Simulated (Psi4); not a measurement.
# [NO2]+ (SMILES O=[N+]=O) at CCSD(T)/6-31G(d) (spherical functions, sweep point 3)

What is the vertical electron affinity of [NO2]+ at CCSD(T)/6-31G* (spherical functions, sweep point 3)? 

The calculation is run with Psi4 1.11.

## 1. The molecule

The species is [NO2]+ (3 atoms), meant as a singlet with charge +1. SMILES: `O=[N+]=O`. The shape is that of a GFN2-xTB optimisation.

Bond lengths: O1–N2 1.091 Å, N2–O3 1.091 Å. Angles: O1–N2–O3 180.0°.

## 2. The energy at CCSD(T)/6-31G(d) (spherical functions, sweep point 3)

no2.dat reads:

```
memory 1.6 GB

molecule {
  1 1
  O     -0.563200     0.911190    -0.206000
  N     -0.000010    -0.000010     0.000000
  O      0.563210    -0.911180     0.206000
  symmetry c1
}

set basis 6-31G*
set puream true
set scf_type pk
set num_frozen_docc 3

E, wfn = energy("ccsd(t)", return_wfn=True)
print_variables()
```

Launch:

```sh
$ psi4 no2.dat no2.out -n 1
```

no2.out:

```text
[...]
  Running in c1 symmetry.
[...]
  Nuclear repulsion =   69.856929363039370
[...]
  Multiplicity = 1
[...]
  Nalpha       = 11
  Nbeta        = 11
[...]
    Number of basis functions: 42
[...]
   @RHF iter   1:  -203.52902934837061    5.25085e-01   1.49277e-02 ADIIS/DIIS
[...]
   @RHF iter  10:  -203.67713138667415   -6.16751e-12   5.81165e-09 DIIS
[...]
    Orbital Energies [Eh]
    ---------------------
    Doubly Occupied:
       1A    -21.122116     2A    -21.122030     3A    -16.330712
       4A     -2.150205     5A     -2.010543     6A     -1.264130
       7A     -1.222136     8A     -1.222136     9A     -1.184979
      10A     -0.931781    11A     -0.931781
[...]
  @RHF Final Energy:  -203.67713138667415
   => Energetics <=
    Nuclear Repulsion Energy =             69.8569293630393702
    One-Electron Energy =                -408.0830244418683037
    Two-Electron Energy =                 134.5489636921548140
    Total Energy =                       -203.6771313866741480
[...]
 Multipole Moments:
 ------------------------------------------------------------------------------------
     Multipole            Electronic (a.u.)      Nuclear  (a.u.)        Total (a.u.)
 ------------------------------------------------------------------------------------
 L = 1.  Multiply by 2.5417464519 to convert [e a0] to [Debye]
 Dipole X            :         -0.0000199            0.0000001           -0.0000198
 Dipole Y            :          0.0000009           -0.0000000            0.0000009
 Dipole Z            :         -0.0000275            0.0000000           -0.0000275
 Magnitude           :                                                    0.0000339
[...]
      * MP2 total energy                      = -204.212329671659717
[...]
      * CCSD total energy                     = -204.189463055032860
[...]
      * CCSD(T) total energy                  = -204.214648881290657
[...]
```

Run time: 1.8 s. Hardware: 1 thread of Intel Xeon 6975P-C (Granite Rapids), shared host; peak memory 0.21 GiB.

## 3. Doublet neutral NO2, same level

input.inp reads:

```
memory 1.6 GB

molecule mol {
  0 2
  O     -0.563200     0.911190    -0.206000
  N     -0.000010    -0.000010     0.000000
  O      0.563210    -0.911180     0.206000
  symmetry c1
}

set {
  basis 6-31G*
  reference uhf
  puream true
  scf_type pk
  num_frozen_docc 3
  maxiter 150
}

energy('ccsd(t)')
```

Launch:

```sh
$ psi4 input.inp input.out -n 1
```

input.out:

```text
[...]
  Running in c1 symmetry.
[...]
  Nuclear repulsion =   69.856929363039370
[...]
  Multiplicity = 2
[...]
  Nalpha       = 12
  Nbeta        = 11
[...]
    Number of basis functions: 42
[...]
   @UHF iter   1:  -203.86440923812890    1.89705e-01   1.06110e-02 ADIIS/DIIS
[...]
   @UHF iter  13:  -203.93772165749994   -4.60432e-12   9.06612e-09 DIIS
[...]
   @S^2 Observed:                7.633390842E-01
[...]
    Orbital Energies [Eh]
    ---------------------
    Alpha Occupied:
       1A    -20.678592     2A    -20.678532     3A    -15.823151
       4A     -1.743733     5A     -1.591687     6A     -0.912752
       7A     -0.904851     8A     -0.817836     9A     -0.798711
      10A     -0.652363    11A     -0.542401    12A     -0.311172
    Alpha Virtual:
      13A      0.181151    14A      0.335295    15A      0.641912
      16A      0.784576    17A      0.819405    18A      0.871821
      19A      0.960807    20A      1.018997    21A      1.107292
      22A      1.128526    23A      1.249472    24A      1.287407
      25A      1.496100    26A      1.592988    27A      1.593379
[...]
  @UHF Final Energy:  -203.93772165749994
   => Energetics <=
    Nuclear Repulsion Energy =             69.8569293630393702
    One-Electron Energy =                -417.4990391604045499
    Two-Electron Energy =                 143.7043881398652161
    Total Energy =                       -203.9377216574999352
  UHF NO Occupations:
  HONO-2 :   10  A 1.9980827
  HONO-1 :   11  A 1.9977556
[...]
 Multipole Moments:
 ------------------------------------------------------------------------------------
     Multipole            Electronic (a.u.)      Nuclear  (a.u.)        Total (a.u.)
 ------------------------------------------------------------------------------------
 L = 1.  Multiply by 2.5417464519 to convert [e a0] to [Debye]
 Dipole X            :          0.0000090            0.0000001            0.0000091
 Dipole Y            :         -0.0000000           -0.0000000           -0.0000000
 Dipole Z            :         -0.0000258            0.0000000           -0.0000258
 Magnitude           :                                                    0.0000274
[...]
      * MP2 total energy                      = -204.416641199930240
[...]
      * CCSD total energy                     = -204.420133389479730
[...]
      * CCSD(T) total energy                     = -204.436410333843440
[...]
```

Run time: 3.6 s. Hardware: 1 thread of Intel Xeon 6975P-C (Granite Rapids), shared host; peak memory 0.21 GiB.

## 4. Outcome

Level: CCSD(T)/6-31G* (spherical functions, sweep point 3), 3 core orbitals frozen.

| quantity | value |
| --- | --- |
| singlet [NO2]+: total energy | -204.21465 Eh |
| singlet [NO2]+: HOMO energy (Hartree–Fock orbitals) | -25.36 eV |
| singlet [NO2]+: LUMO energy (Hartree–Fock orbitals) | -5.74 eV |
| singlet [NO2]+: HOMO–LUMO gap (Hartree–Fock orbitals) | 19.62 eV |
| singlet [NO2]+: correlation energy (3 core orbitals frozen) | -537.5 mEh |
| singlet [NO2]+: (T) correction | -25.19 mEh |
| singlet [NO2]+: T1 diagnostic | 0.019 |
| doublet neutral NO2: total energy | -204.43641 Eh |
| doublet neutral NO2: HOMO energy (Hartree–Fock orbitals) (highest over α and β) | -8.47 eV |
| doublet neutral NO2: LUMO energy (Hartree–Fock orbitals) (lowest over α and β) | 4.93 eV |
| doublet neutral NO2: correlation energy (3 core orbitals frozen) | -498.7 mEh |
| doublet neutral NO2: (T) correction | -16.28 mEh |
| doublet neutral NO2: ⟨S²⟩ of the reference determinant | 0.763 |
| doublet neutral NO2: T1 diagnostic | 0.024 |
| vertical electron affinity (to the doublet neutral) | 6.034 eV |

**Reading.** At fixed nuclei the extra electron is bound by 6.03 eV (139 kcal/mol). The triples (singlet [NO2]+) make up 4.7 % of the correlation energy. The triples (doublet neutral NO2) make up 3.3 % of the correlation energy.
